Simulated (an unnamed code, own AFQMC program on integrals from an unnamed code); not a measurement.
# The Al3–O4 bond of C₂H₆AlBrO, singlet, worked out

```xyz
11

C    -0.8915   -0.1398   -1.4410
C    -0.2779   -0.7212   -0.1686
Al    0.7200    0.4909    0.9807
O     1.4112   -0.0987    2.4158
Br    0.9954    2.6853    0.4673
H    -0.1268    0.2921   -2.1056
H    -1.4326   -0.9053   -2.0207
H    -1.6072    0.6677   -1.2201
H     0.4094   -1.5540   -0.4078
H    -1.0553   -1.1810    0.4694
H     1.9205    0.4071    3.0512
```

The molecule and both fragments are relaxed with PBE0/def2-SVP; the fragments keep their bonds.

Basis def2-SVP. Only valence electrons are correlated. AFQMC by an in-house program on the Cholesky factors that the unnamed code writes for its CCSD(T) run. ph-AFQMC/CISD is guided by a CISD state made of CCSD amplitudes; releasing the constraint for a short imaginary time cuts its bias at the price of noise, slowly where states lie close. Error bars are statistical, one sigma. No spin–orbit coupling.

Total energies in eV. CBS is CCSD(T) at the limit of def2-TZVPP/QZVPP (extrapolated itself); the highest rung of each member is named.

Cautions: inner d shell frozen; no relativity below Rb; no spin-orbit coupling; C₂H₆AlBrO (singlet): the released value is read at 0.90 1/Eh with a noise of 13 meV, more than in the cases checked (meV from the phaseless value at times in 1/Eh: -2 ± 9 at 0.21, -8 ± 10 at 0.42, -12 ± 13 at 0.63, 15 ± 13 at 0.90); C₂H₅AlBr (doublet): the released value is read at 0.90 1/Eh (meV from the phaseless value at times in 1/Eh: 2 ± 7 at 0.21, -3 ± 8 at 0.42, -15 ± 8 at 0.63, -4 ± 9 at 0.90); HO (doublet): full CI with its own frozen core.

```tsv
member	count	CCSD(T)/def2-SVP	highest rung in def2-SVP	which	CCSD(T)/CBS
C₂H₅AlBr, doublet	+1	-78724.9835	-78725.0256 ± 0.0093	released AFQMC	-78745.4641
HO (doublet)	+1	-2054.1927	-2054.2044	FCI	-2059.2488
C₂H₆AlBrO, singlet	-1	-80784.6155	-80784.6737 ± 0.0126	released AFQMC	-80810.5038
```

Problem. Work out the best estimate of the bond energy: the CCSD(T)/CBS difference plus the step from CCSD(T) to the highest rung.

Solution. Sums with the counts: CCSD(T)/CBS 5.7909 eV, highest rung 5.4437 eV, CCSD(T)/def2-SVP 5.4393 eV. The step is 5.4437 − 5.4393 = 0.0044 eV, so the best estimate is 5.7909 + (0.0044) = 5.7953 eV = 133.6 kcal/mol, with sampling noise 0.016 eV. The step is under twice that noise, so its sign is open. The basis set is worth 0.352 eV of it. Zero-point, core-correlation and spin–orbit terms aren't in it. Past Ne the Hartree–Fock part of each CBS total tends to overshoot, since the cores don't follow the formula; that largely cancels in the difference.

Best estimates are given only where the step beyond CCSD(T) is under 0.3 eV and no member's determinant is very poor (T1 over 0.05, or 0.07 for open shells, ⟨S²⟩ too high by 0.3, two states mixed), so the hardest cases are missing from such tables.

Each member of a difference takes its own highest rung, so a best estimate needn't equal the limit plus the step of one row. Released energies are given only where the last usable release times agree within the noise; a slower fall can still hide under it.

Cost: timed runs behind this (inputs of 9 to 11 atoms), wall time on AMD EPYC 7R13 (Zen 3): PBE/def2-SVP in the unnamed code (2 runs), 3.6 to 6 s each on one thread; PBE0/def2-SVP in the unnamed code (2 runs), 5.5 to 7.5 s each on one thread; CCSD(T)/def2-SVP in the unnamed code (2 runs), 6 to 12 s each on one NVIDIA H100 GPU, with one thread. The times give a sense of scale, and aren't a controlled comparison. The hosts and some GPUs were shared with other jobs. The unnamed code was a development build.
